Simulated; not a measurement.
The input, for the program:

```yaml
crystal:
  periodic: [false, false, false]
  atoms:
    - {symbol: C, position_ang: [-0.007272, -0.000001, 1.189056]}
    - {symbol: S, position_ang: [-0.000232, 0.000000, -0.592809]}
    - {symbol: H, position_ang: [1.043518, 0.000004, 1.502027]}
    - {symbol: H, position_ang: [-0.474742, 0.898302, 1.593877]}
    - {symbol: H, position_ang: [-0.474733, -0.898309, 1.593876]}
basis:
  gaussian: {orbitals: cc-pVDZ}
magnetization: {spin_polarized: true, initial_magnetization: 1}
hamiltonian: {pseudopotentials: {relativity: none}}
correlation: {method: mp2, electrons: outside_noble_gas}
```

```sh
$ dft run in.yaml --threads 1 --pin off --events-out ev --progress --plain --max-ram 2393MiB
```

Output:

```
452 factors; integrals over basis functions are off by at most 1.1e-3 eV
mean field evaluation 1: about -11893.7111 eV, gradient 1.1e1 eV
mean field evaluation 2: about -11893.7526 eV, gradient 1.1e1 eV
mean field evaluation 4: about -11894.7072 eV, gradient 1.3e0 eV
mean field evaluation 8: about -11894.7282 eV, gradient 2.4e-4 eV
mean field evaluation 16: about -11894.6736 eV, gradient 3.1e-1 eV
mean field evaluation 32: about -11894.7128 eV, gradient 7.3e-2 eV
mean field evaluation 64: about -11894.6751 eV, gradient 3.4e-2 eV
mean field -11894.72815920 eV, -437.1231973142 hartree, gradient 2.7e-6 eV, S^2 0.759522; 6 other end points of the search recorded, 0 dependent functions left out
6 core orbitals not correlated: weight in the atoms' cores, before any rotation towards them, 1.000 or more for the frozen orbitals, at most 0.000 for the correlated occupied ones
reference -11894.72815920 eV, -437.1231973142 hartree; 7, 6 occupied and 34, 35 virtual orbitals, 452 factors
second order -6.92585508 eV of doubles, -0.00000000 eV of singles
Total energy: -11901.65401428 eV, -437.3777177938 hartree
```

Ran on 1 thread of Arm Neoverse V1, shared host: 0.9 s wall, 0.08 GiB peak host memory.
